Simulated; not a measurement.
## How the elastic constant C12 of CsCl-type TlBr moves with the method

No measured value is used here.

| level (code) | value (GPa) | cell (Å³/atom) |
|---|---|---|
| LDA | 25.1 | 28.32 |
| PBE | 11.7 | 33.28 |
| PBEsol | 18.8 | 30.00 |
| HSE06 | 11.8 | 32.84 |

Density-functional levels without +SOC have no spin–orbit coupling. Each level is taken at its own relaxed cell. The program's density-functional and Hartree–Fock values are scalar-relativistic unless marked +SOC, with PAW data made under PBE.

The program is a first-principles code.
